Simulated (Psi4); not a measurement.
# HF/STO-3G run of HNC (SMILES [C-]#[NH+])

Aim: the vertical ionisation energy of HNC at HF/STO-3G, from 2 runs. The job is set up through a Python script.

The calculation is run with Psi4 1.11.

## Step 1: The system as given

HNC has 3 atoms, charge 0, and is taken as a singlet. As SMILES, `[C-]#[NH+]`. The shape is that of a PBE0-D4/def2-TZVP optimisation.

Bond lengths: C1–N2 1.163 Å, N2–H3 0.997 Å. Angles: C1–N2–H3 180.0°.

## Step 2: Energy and forces at HF/STO-3G

Contents of chn.xyz:

```xyz
3
CHN
C     -0.623470     0.883520    -0.241540
N      0.031410    -0.044070     0.012200
H      0.592060    -0.839450     0.229340
```

Contents of job.py:

```python
import psi4

psi4.set_memory('1600 MB')
psi4.set_num_threads(1)
psi4.set_output_file('output.dat', False)

with open('chn.xyz') as f:
    atoms = ''.join(f.readlines()[2:])
geom = psi4.geometry('0 1\n' + atoms + 'symmetry c1\nno_reorient\nno_com')

psi4.set_options({
    'basis': 'STO-3G',
    'reference': 'rhf',
    'puream': True,
    'e_convergence': 1e-09,
    'd_convergence': 1e-08,
    'scf_type': 'pk',
})

e = psi4.gradient('hf')
print('gradient / Eh bohr^-1')
print(e.np.round(6))
```

Command:

```console
python job.py
```

output.dat, shortened:

```text
[...]
  Running in c1 symmetry.
[...]
  Nuclear repulsion =   24.287414571477516
[...]
  Multiplicity = 1
[...]
  Nalpha       = 7
  Nbeta        = 7
[...]
    Number of basis functions: 11
[...]
   @RHF iter   1:   -91.63806843920389   -1.22387e+00   8.91953e-03 ADIIS/DIIS
[...]
   @RHF iter   8:   -91.64408797796743   -9.37916e-13   5.83618e-09 DIIS
[...]
    Orbital Energies [Eh]
    ---------------------
    Doubly Occupied:
       1A    -15.377796     2A    -11.023921     3A     -1.188589
       4A     -0.799425     5A     -0.452202     6A     -0.452202
       7A     -0.398487
[...]
  @RHF Final Energy:   -91.64408797796743
   => Energetics <=
    Nuclear Repulsion Energy =             24.2874145714775160
    One-Electron Energy =                -172.4777627339372259
    Two-Electron Energy =                  56.5462601844922901
    Total Energy =                        -91.6440879779674162
[...]
 Multipole Moments:
 ------------------------------------------------------------------------------------
     Multipole            Electronic (a.u.)      Nuclear  (a.u.)        Total (a.u.)
 ------------------------------------------------------------------------------------
 L = 1.  Multiply by 2.5417464519 to convert [e a0] to [Debye]
 Dipole X            :          6.0767375           -5.5348000            0.5419375
 Dipole Y            :         -8.6169715            7.8483727           -0.7685988
 Dipole Z            :          2.3538036           -2.1438943            0.2099093
 Magnitude           :                                                    0.9635882
[...]
  -Total Gradient:
     Atom            X                  Y                   Z
    ------   -----------------  -----------------  -----------------
       1        0.011083970069    -0.015731786504     0.004292311836
       2       -0.001514173628     0.002192920287    -0.000583253649
       3       -0.009569796441     0.013538866217    -0.003709058187
[...]
```

Standard output:

```text
gradient / Eh bohr^-1
[[ 0.011084 -0.015732  0.004292]
 [-0.001514  0.002193 -0.000583]
 [-0.00957   0.013539 -0.003709]]
```

Run time: 2.4 s. Hardware: 1 thread of Intel Xeon at 2.70GHz, shared host; peak memory 0.18 GiB.

## Step 3: The doublet cation: a single-point energy at UHF/STO-3G

chn.xyz is that of step 2.

Contents of run.py:

```python
import psi4

psi4.set_memory(1600000000)
psi4.set_num_threads(1)
psi4.core.set_output_file('psi4.out', False)

with open('chn.xyz') as f:
    atoms = ''.join(f.readlines()[2:])
molecule = psi4.geometry('1 2\n' + atoms + 'symmetry c1\nno_reorient\nno_com')

psi4.set_options({
    'basis': 'STO-3G',
    'reference': 'uhf',
    'puream': True,
    'e_convergence': 1e-09,
    'd_convergence': 1e-08,
    'scf_type': 'pk',
    'maxiter': 100,
})

result, w = psi4.energy('hf', molecule=molecule, return_wfn=True)
psi4.oeprop(w, 'WIBERG_LOWDIN_INDICES', 'QUADRUPOLE', 'MAYER_INDICES')
print(f'hf energy: {result:.10f} Eh')
```

Command:

```console
python run.py
```

psi4.out, shortened:

```text
[...]
  Running in c1 symmetry.
[...]
  Nuclear repulsion =   24.287414571477516
[...]
  Multiplicity = 2
[...]
  Nalpha       = 7
  Nbeta        = 6
[...]
    Number of basis functions: 11
[...]
   @UHF iter   1:   -91.26957459743980   -8.55371e-01   1.69799e-02 DIIS/ADIIS
[...]
   @UHF iter  16:   -91.31970706360147   -2.44427e-12   2.56711e-09 DIIS
[...]
   @S^2 Observed:                1.237240973E+00
[...]
    Orbital Energies [Eh]
    ---------------------
    Alpha Occupied:
       1A    -15.899999     2A    -11.633213     3A     -1.598340
       4A     -1.198089     5A     -0.998441     6A     -0.872021
       7A     -0.872021
    Alpha Virtual:
       8A     -0.092077     9A     -0.092077    10A      0.199312
      11A      0.771785
    Beta Occupied:
       1A    -15.927903     2A    -11.571045     3A     -1.640400
[...]
  @UHF Final Energy:   -91.31970706360147
   => Energetics <=
    Nuclear Repulsion Energy =             24.2874145714775160
    One-Electron Energy =                -165.9577862909991950
    Two-Electron Energy =                  50.3506646559202053
    Total Energy =                        -91.3197070636014701
  UHF NO Occupations:
  HONO-2 :    5  A 1.8720159
  HONO-1 :    6  A 1.8720159
[...]
 Multipole Moments:
 ------------------------------------------------------------------------------------
     Multipole            Electronic (a.u.)      Nuclear  (a.u.)        Total (a.u.)
 ------------------------------------------------------------------------------------
 L = 1.  Multiply by 2.5417464519 to convert [e a0] to [Debye]
 Dipole X            :          5.2462647           -5.5348000           -0.2885352
 Dipole Y            :         -7.4398628            7.8483727            0.4085100
 Dipole Z            :          2.0320856           -2.1438943           -0.1118087
 Magnitude           :                                                    0.5124785
 L = 2.  Multiply by 1.3450342976 to convert [e a0^2] to [Debye ang]
 Quadrupole XX       :        -14.9205453            9.6052009           -5.3153443
 Quadrupole XY       :         11.2551550          -13.6121268           -2.3569717
[...]
```

Standard output:

```text
hf energy: -91.3197070636 Eh
```

Wall time 2.5 s (1 thread of Intel Xeon at 2.70GHz, shared host); peak memory 0.18 GiB.

## Step 4: Outcome

At HF/STO-3G:

| quantity | value |
| --- | --- |
| singlet HNC: total energy | -91.64409 Eh |
| singlet HNC: dipole moment | 2.45 D |
| singlet HNC: HOMO energy | -10.84 eV |
| singlet HNC: LUMO energy | 9.99 eV |
| singlet HNC: HOMO–LUMO gap | 20.83 eV |
| singlet HNC: largest force on an atom | 1.014 eV/Å |
| doublet cation: total energy | -91.31971 Eh |
| doublet cation: HOMO energy (highest over α and β) | -23.73 eV |
| doublet cation: LUMO energy (lowest over α and β) | -6.63 eV |
| doublet cation: ⟨S²⟩ | 1.237 |
| vertical ionisation energy (to the doublet cation) | 8.827 eV |

Removing an electron at fixed nuclei costs 8.83 eV (852 kJ/mol). The largest force (singlet HNC) is 1.01 eV/Å: the shape isn't a stationary point for this species at this level. −ε(HOMO) before ionisation, 10.84 eV, is 2.02 eV above this ionisation energy. In a minimal basis such a difference can be off by several eV, whatever the method. ⟨S²⟩ (doublet cation) is 1.24 where a pure doublet has 0.75: the reference is spin-contaminated.
